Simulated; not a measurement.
Pulling on the Si1–H2 bond in SiH4 (SMILES [SiH4]) (multiplicity 1 held, fragments rigid). Energies count from the point at 1.480 Å.
Geometry at that point (charge 0, multiplicity 1):
```xyz
5

Si     0.00000     0.00000     0.00000
H     -0.18364    -1.14635    -0.91836
H     -0.73864     1.17247    -0.52051
H      1.44017     0.32787     0.09808
H     -0.51789    -0.35400     1.34078
```

Restricted levels (R-, RO-) in cc, def2 and unpolarised 6-31G sets keep to the state of the molecule at rest. Active spaces are followed from a long bond inwards. Full CI gives the lowest state of the spin. Levels need not reach the same state.

Frozen-core correlation.

Programs: an electronic-structure code. Each number belongs to the level named beside it.

Energies in kJ/mol.

```csv
R (Å),R-HF/6-31G,R-SCS-MP2/6-31G,R-CCSDT/6-31G,R-CCSDT(Q)/6-31G,"FIC-MRCISD on CASSCF(2,2)/6-31G",FCI/6-31G
1.184,136,142,145,145,145,145
1.332,29,32,34,34,34,34
1.480,0,0,0,0,0,0
1.628,14,10,7,7,7,7
1.776,49,41,35,35,35,35
1.998,121,105,92,92,92,92
2.220,197,173,151,151,151,151
2.590,319,276,232,232,232,232
2.961,425,357,284,284,284,284
3.405,528,420,314,314,315,314
3.997,630,450,327,327,327,327
4.737,714,417,330,330,331,330
```

Doubts at one or more of the structures used: a restricted determinant that unrestricted orbitals would lower (R-HF/6-31G, R-SCS-MP2/6-31G, R-CCSDT/6-31G, R-CCSDT(Q)/6-31G); other coupled-cluster roots lie near (R-CCSDT/6-31G, R-CCSDT(Q)/6-31G); T1 above 0.05 (R-CCSDT/6-31G, R-CCSDT(Q)/6-31G).
